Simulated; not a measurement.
# CCSD/3-21G (sfX2C, density fitting with def2-universal-jkfit, def2-TZVP-rifit for correlation) run of LiH (SMILES [LiH])

Aim: the vertical singlet–triplet gap of LiH at CCSD/3-21G (sfX2C, density fitting with def2-universal-jkfit, def2-TZVP-rifit for correlation), from 2 runs. 

The calculation is run with an electronic-structure code.

11 further runs of the same task are left out: 2 for a known fault of the program, 2 that didn't finish, 7 set aside as unsound or not needed.

## 1. Starting point

The species is LiH (2 atoms), meant as a singlet with charge 0. As SMILES, `[LiH]`. The bond length is the measured one.

Bond lengths: Li1–H2 1.596 Å.

## 2. The energy at CCSD/3-21G (sfX2C, density fitting with def2-universal-jkfit, def2-TZVP-rifit for correlation)

run.yaml reads:

```yaml
crystal:
  periodic: [false, false, false]
  atoms:
    - {symbol: Li, position_ang: [0.000000, 0.000000, 0.000000]}
    - {symbol: H, position_ang: [0.000000, 0.000000, 1.595700]}
basis:
  gaussian:
    orbitals: 3-21G.json
    fitting:
      mean_field: def2-universal-jkfit
      correlation: def2-TZVP-rifit.json
hamiltonian:
  pseudopotentials:
    relativity: scalar
correlation:
  method: ccsd
accuracy: high
```

The basis set 3-21G is read from a file made from the Basis Set Exchange's data (not shown).

Run with:

```sh
dft run run.yaml --threads 1 --pin off --max-ram 2610MiB --events-out events.jsonl --progress --plain --runs-dir runs
```

The program printed (excerpt; [...] marks lines left out):

```text
Warning: RAYON_NUM_THREADS=1 ignored (pool sized by the plan → 1); use --threads N
Functional definition: HF
  name "HF"
[...]
69 factors; integrals over basis functions are off by at most 1.7e-1 eV
54 factors; integrals over basis functions are off by at most 1.2e-1 eV
[...]
mean field -215.79141793 eV, -7.9301883404 hartree, gradient 1.6e-8 eV, S^2 0.000000; 0 other end points of the search recorded, 0 dependent functions left out
reference -215.79141793 eV, -7.9301883404 hartree; 2, 2 occupied and 9, 9 virtual orbitals, 54 factors
second order -0.34582922 eV of doubles, -0.00000000 eV of singles
cycle   1  -0.44366404 eV  change   -9.8e-2 eV  update   3.5e-2
[...]
cycle  17  -0.51877003 eV  change  -2.6e-12 eV  update  2.8e-10
Total energy: -216.31018796 eV, -7.9492527872 hartree
Relativity: scalar
```

It took 0.1 s on 1 thread of Arm Neoverse V2, shared host.

## 3. The triplet at the same level

Changes to run.yaml since step 2:

```diff
@@ -11,2 +11,5 @@
       correlation: def2-TZVP-rifit.json
+magnetization:
+  spin_polarized: true
+  initial_magnetization: 2
 hamiltonian:
```

The basis set 3-21G is read from a file made from the Basis Set Exchange's data (not shown).

Run with:

```sh
dft run run.yaml --threads 1 --pin off --max-ram 2610MiB --events-out events.jsonl --progress --plain --runs-dir runs
```

The program printed (excerpt; [...] marks lines left out):

```text
Warning: RAYON_NUM_THREADS=1 ignored (pool sized by the plan → 1); use --threads N
[... 2 set-up lines as earlier in the session ...]
[...]
69 factors; integrals over basis functions are off by at most 1.7e-1 eV
54 factors; integrals over basis functions are off by at most 1.2e-1 eV
[...]
mean field -213.49477658 eV, -7.8457883275 hartree, gradient 2.6e-8 eV, S^2 2.000004; 4 other end points of the search recorded, 0 dependent functions left out
determinant -213.49477658 eV, -7.8457883275 hartree, with singles and doubles -213.50497052 eV, -7.8461629477 hartree
determinant -212.40750683 eV, -7.8058319010 hartree, with singles and doubles -212.41971811 eV, -7.8062806572 hartree
determinant -210.65895570 eV, -7.7415738321 hartree, with singles and doubles -210.66815312 eV, -7.7419118311 hartree
reference -213.49477658 eV, -7.8457883275 hartree; 3, 1 occupied and 8, 10 virtual orbitals, 54 factors
second order -0.01018662 eV of doubles, -0.00000000 eV of singles
cycle   1  -0.01153288 eV  change   -1.1e-2 eV  update   3.5e-3
[...]
cycle  14  -0.01231096 eV  change  -2.4e-11 eV  update  1.8e-10
Total energy: -213.50708754 eV, -7.8462407468 hartree
Relativity: scalar
```

Wall time 0.16 s (1 thread of Arm Neoverse V2, shared host).

## 4. Summary of results

Level: CCSD/3-21G (sfX2C, density fitting with def2-universal-jkfit, def2-TZVP-rifit for correlation).

```
                                        quantity        value
                           singlet: total energy  -7.94925 Eh
                     singlet: correlation energy    -19.1 mEh
                          singlet: T1 diagnostic        0.022
                           triplet: total energy  -7.84624 Eh
                     triplet: correlation energy     -0.5 mEh
      triplet: ⟨S²⟩ of the reference determinant        2.000
                          triplet: T1 diagnostic        0.000
vertical energy of the triplet above the singlet     2.803 eV
```

**Reading.** At this shape the triplet lies 2.80 eV (65 kcal/mol) above the singlet. 
